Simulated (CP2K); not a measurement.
**A workflow on CH4O (methanol)**

Aim: energy and forces (r2SCAN/def2-SVP), then energy and forces (r2SCAN/def2-SVP), then energy and forces (r2SCAN/def2-SVP), then energy and forces (r2SCAN/def2-SVP), then energy and gradient (r2SCAN/def2-SVP), then energy and forces (r2SCAN/def2-SVP) of CH4O (methanol). The setting varied is the ngrids. 

Program for the calculation: CP2K 2026.2.

## 1. The structure to begin with

The species is CH4O (6 atoms), meant as a singlet with charge 0. As SMILES, `CO`. The shape is that of a PBE0-D4/def2-TZVP optimisation.

Bond lengths: C1–O2 1.409 Å, C1–H3 1.090 Å, C1–H4 1.097 Å, C1–H5 1.097 Å, O2–H6 0.959 Å. Angles: C1–O2–H6 108.5°, O2–C1–H3 107.0°, O2–C1–H4 112.4°, O2–C1–H5 112.4°, H3–C1–H4 108.1°, H3–C1–H5 108.1°, H4–C1–H5 108.6°.

## 2. Energy and forces at r2SCAN/def2-SVP (ngrids 1) (run 1)

qs.inp reads:

```
&GLOBAL
  PROJECT qs
  RUN_TYPE ENERGY_FORCE
  PRINT_LEVEL MEDIUM
&END GLOBAL

&FORCE_EVAL
  METHOD QUICKSTEP
  &DFT
    BASIS_SET_FILE_NAME ./def2_svp.basis
    POTENTIAL_FILE_NAME POTENTIAL
    ! Quickstep
    &QS
      METHOD GAPW
      EPS_DEFAULT 1.0E-10
    &END QS
    ! real-space grids
    &MGRID
      CUTOFF 280
      REL_CUTOFF 50
      NGRIDS 1
    &END MGRID
    &POISSON
      PERIODIC NONE
      POISSON_SOLVER MULTIPOLE
    &END POISSON
    &SCF
      SCF_GUESS ATOMIC
      EPS_SCF 1.0E-06
      MAX_SCF 150
      ADDED_MOS 5
      &DIAGONALIZATION
        ALGORITHM STANDARD
      &END DIAGONALIZATION
      &MIXING
        METHOD DIRECT_P_MIXING
        ALPHA 0.4
      &END MIXING
    &END SCF
    ! functional
    &XC
      &XC_FUNCTIONAL
        &MGGA_X_R2SCAN
        &END MGGA_X_R2SCAN
        &MGGA_C_R2SCAN
        &END MGGA_C_R2SCAN
      &END XC_FUNCTIONAL
    &END XC
    ! extra output
    &PRINT
      &MOMENTS
        PERIODIC F
        REFERENCE COM
        MAX_MOMENT 1
      &END MOMENTS
      &MO ON
        ENERGIES T
        OCCUPATION_NUMBERS T
        NDIGITS 6
        &EACH
          QS_SCF 0
        &END EACH
        ADD_LAST NUMERIC
      &END MO
      &HIRSHFELD OFF
      &END HIRSHFELD
    &END PRINT
  &END DFT
  ! atoms, cell and kinds
  &SUBSYS
    ! vacuum box
    &CELL
      ABC 8.7 9 9.2
      PERIODIC NONE
    &END CELL
    &COORD
      C     -0.088400    -0.207400    -0.275700
      O     -0.165000     0.316500     1.030100
      H     -0.864700    -0.968400    -0.360900
      H      0.878800    -0.683600    -0.479200
      H     -0.272700     0.554400    -1.043400
      H      0.512100     0.988500     1.129100
    &END COORD
    &TOPOLOGY
      &CENTER_COORDINATES
      &END CENTER_COORDINATES
    &END TOPOLOGY
    &KIND C
      BASIS_SET def2-SVP
      POTENTIAL ALL
    &END KIND
    &KIND O
      BASIS_SET def2-SVP
      POTENTIAL ALL
    &END KIND
    &KIND H
      BASIS_SET def2-SVP
      POTENTIAL ALL
    &END KIND
  &END SUBSYS
  &PRINT
    &FORCES ON
    &END FORCES
  &END PRINT
&END FORCE_EVAL
```

Run with:

```console
$ OMP_NUM_THREADS=1 cp2k.psmp -i qs.inp -o qs.out
```

Standard output:

```text
CP2K| version string:                                       CP2K version 2026.2
[...]
 GLOBAL| Method name                                                        CP2K
[...]
 GLOBAL| Run type                                                   ENERGY_FORCE
[...]
 DFT| Spin restricted Kohn-Sham (RKS) calculation                            RKS
 DFT| Multiplicity                                                             1
[...]
 DFT| Charge                                                                   0
[...]
 FUNCTIONAL| MGGA_X_R2SCAN:
[...]
 FUNCTIONAL| MGGA_C_R2SCAN:
[...]
 QS| Method:                                                                GAPW
[...]
 QS| Density cutoff [a.u.]:                                                140.0
[...]
 QS| Relative density cutoff [a.u.]:                                        25.0
[...]
                             - Atoms:                                          6
[...]
                             - Spherical basis functions:                     48
[...]
 Number of electrons:                                                         18
[...]
     1 P_Mix/Diag. 0.40E+00    0.8     0.49368823      -115.7324945258 -1.16E+02
[...]
    12 DIIS/Diag.  0.16E-05    0.9     0.00000071      -115.5612378090  2.02E-10
  *** SCF run converged in    12 steps ***
[...]
  Overlap energy of the core charge distribution:               0.00000239118664
  Self energy of the core charge distribution:               -107.66476268239731
  Core Hamiltonian energy:                                    -11.56643445928967
  Hartree energy:                                              34.86857807662029
  Exchange-correlation energy:                                 -7.02698180956807
[...]
                     Mulliken Population Analysis
 #  Atom  Element  Kind  Atomic population                           Net charge
       1     C        1          5.878548                              0.121452
       2     O        2          8.362947                             -0.362947
       3     H        3          0.962718                              0.037282
       4     H        3          0.984729                              0.015271
       5     H        3          0.984502                              0.015498
       6     H        3          0.826557                              0.173443
 # Total charge                             18.000000                  0.000000
[...]
  Dipole moment [Debye]
    X=  0.1123970E+01 Y=  0.5533891E+00 Z= -0.1067116E+01  Total=      1.6456867
  Decoupling Energy:                                               0.0001881534
 ENERGY| Total FORCE_EVAL ( QS ) energy [hartree]           -115.561237808975307
 FORCES| Atomic forces [hartree/bohr]
 FORCES|   Atom     x               y               z               |f|
 FORCES|      1  9.68515775E-04  5.25668563E-03  1.03446686E-02   1.16440085E-02
 FORCES|      2 -8.59235852E-03 -6.71691335E-03 -6.07947750E-04   1.09231475E-02
 FORCES|      3 -4.34554582E-03 -4.66478220E-03 -1.44768196E-03   6.53756411E-03
 FORCES|      4  5.85558443E-03 -3.61586781E-03 -3.00492375E-03   7.50945643E-03
 FORCES|      5 -1.06543141E-03  3.76361529E-03 -6.40494762E-03   7.50488495E-03
 FORCES|      6  4.22174972E-03  3.49329841E-03 -1.00748167E-03   5.57147411E-03
 FORCES| Sum    -2.95748581E-03 -2.48396403E-03 -2.12831417E-03
 FORCES| Total atomic force                                       4.40982095E-03
[...]
```

Wall time 13 s (1 thread of Intel Xeon Gold 6455B (Sapphire Rapids), shared host); peak memory 0.5 GiB.

## 3. Energy and gradient at r2SCAN/def2-SVP (ngrids 2) (run 2)

job.inp reads:

```
&GLOBAL
   PROJECT job
   RUN_TYPE ENERGY_FORCE
   PRINT_LEVEL MEDIUM
&END GLOBAL

&FORCE_EVAL
   METHOD QUICKSTEP
   &DFT
      BASIS_SET_FILE_NAME ./def2_svp.basis
      POTENTIAL_FILE_NAME POTENTIAL
      CHARGE 0
      MULTIPLICITY 1
      &QS
         METHOD GAPW
         EPS_DEFAULT 1.0E-10
      &END QS
      &MGRID
         CUTOFF 280
         REL_CUTOFF 50
         NGRIDS 2
      &END MGRID
      &POISSON
         PERIODIC NONE
         POISSON_SOLVER MULTIPOLE
      &END POISSON
      &SCF
         SCF_GUESS ATOMIC
         EPS_SCF 1.0E-06
         MAX_SCF 150
         ADDED_MOS 5
         &DIAGONALIZATION
            ALGORITHM STANDARD
         &END DIAGONALIZATION
         &MIXING
            METHOD DIRECT_P_MIXING
            ALPHA 0.4
         &END MIXING
      &END SCF
      &XC
         &XC_FUNCTIONAL
            &MGGA_X_R2SCAN
            &END MGGA_X_R2SCAN
            &MGGA_C_R2SCAN
            &END MGGA_C_R2SCAN
         &END XC_FUNCTIONAL
      &END XC
      &PRINT
         &MOMENTS
            PERIODIC F
            REFERENCE COM
            MAX_MOMENT 1
         &END MOMENTS
         &MO ON
            ENERGIES T
            OCCUPATION_NUMBERS T
            NDIGITS 6
            &EACH
               QS_SCF 0
            &END EACH
            ADD_LAST NUMERIC
         &END MO
         &HIRSHFELD OFF
         &END HIRSHFELD
      &END PRINT
   &END DFT
   &SUBSYS
      &CELL
         ABC [angstrom] 8.7 9 9.2
         PERIODIC NONE
      &END CELL
      &COORD
         C     -0.088400    -0.207400    -0.275700
         O     -0.165000     0.316500     1.030100
         H     -0.864700    -0.968400    -0.360900
         H      0.878800    -0.683600    -0.479200
         H     -0.272700     0.554400    -1.043400
         H      0.512100     0.988500     1.129100
      &END COORD
      &TOPOLOGY
         &CENTER_COORDINATES
         &END CENTER_COORDINATES
      &END TOPOLOGY
      &KIND C
         BASIS_SET def2-SVP
         POTENTIAL ALL
      &END KIND
      &KIND O
         BASIS_SET def2-SVP
         POTENTIAL ALL
      &END KIND
      &KIND H
         BASIS_SET def2-SVP
         POTENTIAL ALL
      &END KIND
   &END SUBSYS
   &PRINT
      &FORCES ON
      &END FORCES
   &END PRINT
&END FORCE_EVAL
```

Run with:

```console
$ OMP_NUM_THREADS=1 cp2k.psmp -i job.inp > job.out 2>&1
```

Standard output:

```text
CP2K| version string:                                       CP2K version 2026.2
[...]
 GLOBAL| Method name                                                        CP2K
[...]
 GLOBAL| Run type                                                   ENERGY_FORCE
[...]
 DFT| Spin restricted Kohn-Sham (RKS) calculation                            RKS
 DFT| Multiplicity                                                             1
[...]
 DFT| Charge                                                                   0
[...]
 FUNCTIONAL| MGGA_X_R2SCAN:
[...]
 FUNCTIONAL| MGGA_C_R2SCAN:
[...]
 QS| Method:                                                                GAPW
[...]
 QS| Density cutoff [a.u.]:                                                140.0
[...]
 QS| Relative density cutoff [a.u.]:                                        25.0
[...]
                             - Atoms:                                          6
[...]
                             - Spherical basis functions:                     48
[...]
 Number of electrons:                                                         18
[...]
     1 P_Mix/Diag. 0.40E+00    0.7     0.49368824      -115.7324945259 -1.16E+02
[...]
    12 DIIS/Diag.  0.16E-05    0.8     0.00000071      -115.5612378222  2.05E-10
  *** SCF run converged in    12 steps ***
[...]
  Overlap energy of the core charge distribution:               0.00000239118664
  Self energy of the core charge distribution:               -107.66476268239731
  Core Hamiltonian energy:                                    -11.56643453485751
  Hartree energy:                                              34.86857812094539
  Exchange-correlation energy:                                 -7.02698179247437
[...]
                     Mulliken Population Analysis
 #  Atom  Element  Kind  Atomic population                           Net charge
       1     C        1          5.878547                              0.121453
       2     O        2          8.362947                             -0.362947
       3     H        3          0.962718                              0.037282
       4     H        3          0.984729                              0.015271
       5     H        3          0.984502                              0.015498
       6     H        3          0.826557                              0.173443
 # Total charge                             18.000000                 -0.000000
[...]
  Dipole moment [Debye]
    X=  0.1123969E+01 Y=  0.5533880E+00 Z= -0.1067116E+01  Total=      1.6456856
  Decoupling Energy:                                               0.0001881532
 ENERGY| Total FORCE_EVAL ( QS ) energy [hartree]           -115.561237822161345
 FORCES| Atomic forces [hartree/bohr]
 FORCES|   Atom     x               y               z               |f|
 FORCES|      1  9.68500976E-04  5.25667435E-03  1.03450263E-02   1.16443200E-02
 FORCES|      2 -8.59203703E-03 -6.71607305E-03 -6.07239010E-04   1.09223384E-02
 FORCES|      3 -4.34553671E-03 -4.66478158E-03 -1.44767667E-03   6.53755644E-03
 FORCES|      4  5.85560118E-03 -3.61586208E-03 -3.00491442E-03   7.50946299E-03
 FORCES|      5 -1.06542671E-03  3.76360654E-03 -6.40495568E-03   7.50488677E-03
 FORCES|      6  4.22175683E-03  3.49333179E-03 -1.00752042E-03   5.57150744E-03
 FORCES| Sum    -2.95714147E-03 -2.48310403E-03 -2.12727993E-03
 FORCES| Total atomic force                                       4.40860650E-03
[...]
```

Wall time 12 s (1 thread of Intel Xeon Gold 6455B (Sapphire Rapids), shared host); peak memory 0.52 GiB.

(Continued in part 2 of 2.)
